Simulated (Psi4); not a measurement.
# BHClO (SMILES O[B]Cl) at U-wB97M-V/cc-pVDZ (sweep point 6), part 2 of 2

Psi4 1.11.

**3. The quartet at the same level**

job.in reads:

```
memory 1.6 GB

molecule mol {
  0 4
  O      0.545600     0.191100    -0.589300
  B     -0.429900     0.065600     0.312600
  Cl    -0.557200    -1.323200     1.352900
  H      0.497000     1.006200    -1.096500
  symmetry c1
}

set {
  reference uks
  puream true
  scf_type pk
  dft_radial_points 99
  dft_spherical_points 590
  maxiter 150
}

energy_value, wavefunction = energy('wb97m-v/cc-pVDZ', return_wfn=True)
print_variables()
```

Command:

```console
$ psi4 job.in job.out -n 1
```

job.out:

```text
Psi4 1.11 release

   => Loading Basis Set <=

    Name: CC-PVDZ
    Role: ORBITAL
    Keyword: BASIS

         ---------------------------------------------------------
                                   SCF
                              UKS Reference
                        1 Threads,   1525 MiB Core
         ---------------------------------------------------------

  ==> Geometry <==

    Molecular point group: c1
    Full point group: C1

    Geometry (in Angstrom), charge = 0, multiplicity = 4:

       Center              X                  Y                   Z               Mass
    ------------   -----------------  -----------------  -----------------  -----------------
         O            0.783605985626     0.849678636139    -1.227906113736    15.994914619570
         B           -0.191894014374     0.724178636139    -0.326006113736    11.009305360000
         CL          -0.319194014374    -0.664621363861     0.714293886264    34.968852682000
         H            0.735005985626     1.664778636139    -1.735106113736     1.007825032230

  Running in c1 symmetry.

  Rotational constants: A =      3.69202  B =      0.18425  C =      0.17550 [cm^-1]
  Rotational constants: A = 110683.85578  B =   5523.78906  C =   5261.22246 [MHz]
  Nuclear repulsion =   76.699725451239573

  Charge       = 0
  Multiplicity = 4
  Electrons    = 31
  Nalpha       = 17
  Nbeta        = 14

  ==> Algorithm <==

  SCF Algorithm Type is PK.
  DIIS enabled.
  MOM disabled.
  Fractional occupation disabled.
  Guess Type is SAD.
  Energy threshold   = 1.00e-06
  Density threshold  = 1.00e-06
  Integral threshold = 1.00e-12

  ==> Primary Basis <==

  Basis Set: CC-PVDZ
    Blend: CC-PVDZ
    Number of shells: 23
    Number of basis functions: 51
    Number of Cartesian functions: 54
    Spherical Harmonics?: true
    Max angular momentum: 2

  ==> DFT Potential <==

   => LibXC <=

    Version 7.1.2

   => Composite Functional: WB97M-V <=

    wB97M-V Hyb-GGA Exchange-Correlation Functional

    Deriv               =              1
    GGA                 =           TRUE
    Meta                =           TRUE

    Exchange Hybrid     =           TRUE
    MP2 Hybrid          =          FALSE

   => Exchange-Correlation Functionals <=

    1.0000   wB97M-V exchange-correlation functional

   => Exact (HF) Exchange <=

    0.8500            HF,LR [omega = 0.3000]
    0.1500               HF

   => LibXC Density Thresholds  <==

    XC_HYB_MGGA_XC_WB97M_V:  1.00E-13

   => VV10 Non-Local Parameters <=

    VV10 B              =     6.0000E+00
    VV10 C              =     1.0000E-02

   => Molecular Quadrature <=

    Radial Scheme          =       TREUTLER
    Pruning Scheme         =           NONE
    Nuclear Scheme         =       TREUTLER

    Blocking Scheme        =         OCTREE
    BS radius alpha        =              1
    Pruning alpha          =              1
    Radial Points          =             99
    Spherical Points       =            590
    Total Points           =         221571
    Total Blocks           =           1665
    Max Points             =            256
    Max Functions          =             51
    Weights Tolerance      =       1.00E-15

  ==> Integral Setup <==

  Using in-core PK algorithm.
   Calculation information:
      Number of atoms:                   4
      Number of AO shells:              23
      Number of primitives:             99
      Number of atomic orbitals:        54
      Number of basis functions:        51

      Integral cutoff                 1.00e-12
      Number of threads:                 1

  Performing in-core PK
  Using 2639403 doubles for integral storage.
  We computed 37965 shell quartets total.
  Whereas there are 38226 unique shell quartets.

  Computing range-separated integrals for PK
  We computed 37965 wK shell quartets total.
  Whereas there are 38226 wK unique shell quartets.

  ==> DiskJK: Disk-Based J/K Matrices <==

    J tasked:                  Yes
    K tasked:                  Yes
    wK tasked:                 Yes
    Omega:               3.000E-01
    Memory [MiB]:              385
    Schwarz Cutoff:          1E-12

  Cached 100.0% of DFT collocation blocks in 0.741 [GiB].

  Minimum eigenvalue in the overlap matrix is 1.8452902721E-02.
  Reciprocal condition number of the overlap matrix is 4.7299937132E-03.
    Using symmetric orthogonalization.

  ==> Pre-Iterations <==

  SCF Guess: Superposition of Atomic Densities via on-the-fly atomic UHF (no occupation information).

   -------------------------
    Irrep   Nso     Nmo
   -------------------------
     A         51      51
   -------------------------
    Total      51      51
   -------------------------

  ==> Iterations <==

                        Total Energy        Delta E     RMS |[F,P]|

   @UKS iter SAD:  -560.35502744034329   -5.60355e+02   0.00000e+00
   @UKS iter   1:  -560.40054307709443   -4.55156e-02   1.13256e-02 ADIIS/DIIS
   @UKS iter   2:  -560.06896121506418    3.31582e-01   1.96701e-02 ADIIS/DIIS
   @UKS iter   3:  -560.53502832333413   -4.66067e-01   3.33411e-03 ADIIS/DIIS
   @UKS iter   4:  -560.55053984337599   -1.55115e-02   1.29697e-03 ADIIS/DIIS
   @UKS iter   5:  -560.55335521403401   -2.81537e-03   2.01652e-04 ADIIS/DIIS
   @UKS iter   6:  -560.55350225259770   -1.47039e-04   6.53575e-05 DIIS
   @UKS iter   7:  -560.55353250982409   -3.02572e-05   3.69469e-05 DIIS
   @UKS iter   8:  -560.55354868700442   -1.61772e-05   2.39914e-05 DIIS
   @UKS iter   9:  -560.55355851538172   -9.82838e-06   1.25086e-05 DIIS
   @UKS iter  10:  -560.55356225522439   -3.73984e-06   4.19729e-06 DIIS
   @UKS iter  11:  -560.55356261032045   -3.55096e-07   1.35447e-06 DIIS
   @UKS iter  12:  -560.55356262954058   -1.92201e-08   7.75569e-07 DIIS
  Energy and wave function converged.

  ==> Post-Iterations <==

   Electrons on quadrature grid:
      Nalpha   =   16.9999998896 ; deviation = -1.104e-07
      Nbeta    =   13.9999998850 ; deviation = -1.150e-07
      Ntotal   =   30.9999997746 ; deviation = -2.254e-07

   @Spin Contamination Metric:   3.031553032E-03
   @S^2 Expected:                3.750000000E+00
   @S^2 Observed:                3.753031553E+00
   @S   Expected:                1.500000000E+00
   @S   Observed:                1.500000000E+00

    Orbital Energies [Eh]
    ---------------------

    Alpha Occupied:

       1A   -102.021860     2A    -19.333800     3A     -9.784174
       4A     -7.499533     5A     -7.480811     6A     -7.475544
       7A     -6.902801     8A     -1.140321     9A     -1.074067
      10A     -0.683352    11A     -0.610521    12A     -0.569485
      13A     -0.546628    14A     -0.503355    15A     -0.454736
      16A     -0.263913    17A     -0.144653

    Alpha Virtual:

      18A      0.149387    19A      0.196731    20A      0.268374
      21A      0.302955    22A      0.379313    23A      0.412343
      24A      0.510521    25A      0.533494    26A      0.579103
      27A      0.624769    28A      0.642711    29A      0.645612
      30A      0.673908    31A      0.707382    32A      0.776815
      33A      0.856648    34A      0.909251    35A      0.966042
      36A      1.014962    37A      1.107362    38A      1.148620
      39A      1.179997    40A      1.269608    41A      1.366656
      42A      1.483155    43A      1.492528    44A      1.722851
      45A      1.950448    46A      2.242387    47A      2.950756
      48A      3.043828    49A      3.111317    50A      3.344887
      51A      3.722685

    Beta Occupied:

       1A   -102.013644     2A    -19.326223     3A     -9.776482
       4A     -7.475306     5A     -7.473910     6A     -7.468777
       7A     -6.884642     8A     -1.122722     9A     -1.018355
      10A     -0.655309    11A     -0.571489    12A     -0.514512
      13A     -0.473040    14A     -0.418914

    Beta Virtual:

      15A     -0.221873    16A      0.062811    17A      0.150332
      18A      0.159298    19A      0.218256    20A      0.284802
      21A      0.328572    22A      0.422360    23A      0.463216
      24A      0.543487    25A      0.568179    26A      0.605584
      27A      0.669838    28A      0.692862    29A      0.695000
      30A      0.729242    31A      0.744212    32A      0.828496
      33A      0.889135    34A      0.984012    35A      1.007411
      36A      1.051318    37A      1.132748    38A      1.194690
      39A      1.215882    40A      1.299904    41A      1.396395
      42A      1.502870    43A      1.529354    44A      1.744202
      45A      1.963879    46A      2.250385    47A      2.973552
      48A      3.059929    49A      3.129819    50A      3.359997
      51A      3.735505

    Final Occupation by Irrep:
              A
    DOCC [    14 ]
    SOCC [     3 ]
    NA   [    17 ]
    NB   [    14 ]

  @UKS Final Energy:  -560.55356262954058

   => Energetics <=

    Nuclear Repulsion Energy =             76.6997254512395727
    One-Electron Energy =                -923.3498357325522647
    Two-Electron Energy =                 317.1150768875413064
    DFT Exchange-Correlation Energy =     -31.1468586115542294
    Empirical Dispersion Energy =           0.0000000000000000
    VV10 Nonlocal Energy =                  0.1283293757849089
    Total Energy =                       -560.5535626295405791

  UHF NO Occupations:
  HONO-2 :   15  A 1.0000000
  HONO-1 :   16  A 1.0000000
  HONO-0 :   17  A 1.0000000
  LUNO+0 :   18  A 0.0004942
  LUNO+1 :   19  A 0.0003851
  LUNO+2 :   20  A 0.0003541
  LUNO+3 :   21  A 0.0001161

Computation Completed

Properties will be evaluated at   0.000000,   0.000000,   0.000000 [a0]

Properties computed using the SCF density matrix

 Multipole Moments:

 ------------------------------------------------------------------------------------
     Multipole            Electronic (a.u.)      Nuclear  (a.u.)        Total (a.u.)
 ------------------------------------------------------------------------------------

 L = 1.  Multiply by 2.5417464519 to convert [e a0] to [Debye]
 Dipole X            :         -1.1520898            1.1680124            0.0159226
 Dipole Y            :         -2.1875870            1.4825614           -0.7050255
 Dipole Z            :          2.4361042           -1.9754999            0.4606043
 Magnitude           :                                                    0.8423009

 ------------------------------------------------------------------------------------

	total time  =         54 seconds =       0.90 minutes

  Variable Map:
  ----------------------------------------------------------------------------
  "CURRENT ENERGY"              =>    -560.553562629541
  "CURRENT REFERENCE ENERGY"    =>    -560.553562629541
  "DD SOLVATION ENERGY"         =>       0.000000000000
  "DFT FUNCTIONAL TOTAL ENERGY" =>    -560.553562629541
  "DFT TOTAL ENERGY"            =>    -560.553562629541
  "DFT VV10 ENERGY"             =>       0.128329375785
  "DFT XC ENERGY"               =>     -31.146858611554
  "GRID ELECTRONS ALPHA"        =>      16.999999889567
  "GRID ELECTRONS BETA"         =>      13.999999885007
  "GRID ELECTRONS TOTAL"        =>      30.999999774574
  "NUCLEAR REPULSION ENERGY"    =>      76.699725451240
  "ONE-ELECTRON ENERGY"         =>    -923.349835732552
  "PCM POLARIZATION ENERGY"     =>       0.000000000000
  "PE ENERGY"                   =>       0.000000000000
  "SCF ITERATION ENERGY"        =>    -560.553562629541
  "SCF ITERATIONS"              =>      12.000000000000
  "SCF TOTAL ENERGY"            =>    -560.553562629541
  "TWO-ELECTRON ENERGY"         =>     317.115076887541
  "XC GRID RADIAL POINTS"       =>      99.000000000000
  "XC GRID SPHERICAL POINTS"    =>     590.000000000000
  "XC GRID TOTAL POINTS"        =>  221571.000000000000

  Array Variable Map:
  ----------------------------------------------------------------------------
  "CURRENT DIPOLE"              =>       0.015922612533 ... 0.460604275951 1 by 3
  "SCF DIPOLE"                  =>       0.015922612533 ... 0.460604275951 1 by 3
  "SCF TOTAL ENERGIES"          =>    -560.355027440343 ... -560.553562629541 1 by 13

    Psi4 run time: 0:00:53.51
```

It took 55 s on 1 thread of Intel Xeon Platinum 8275CL at 3.00GHz (Skylake/Cascade Lake), shared host; peak memory 1.1 GiB.

**4. What came out**

This closing draws on all 2 parts.

At U-wB97M-V/cc-pVDZ (sweep point 6):

| quantity | value |
| --- | --- |
| doublet: total energy | -560.84378 Eh |
| doublet: dipole moment | 2.23 D |
| doublet: HOMO energy (highest over α and β) | -7.83 eV |
| doublet: LUMO energy (lowest over α and β) | 0.29 eV |
| doublet: ⟨S²⟩ | 0.752 |
| quartet: total energy | -560.55356 Eh |
| quartet: dipole moment | 2.14 D |
| quartet: HOMO energy (highest over α and β) | -3.94 eV |
| quartet: ⟨S²⟩ | 3.753 |
| vertical energy of the quartet above the doublet | 7.897 eV |

In words: At this shape the quartet lies 7.90 eV (182 kcal/mol) above the doublet.
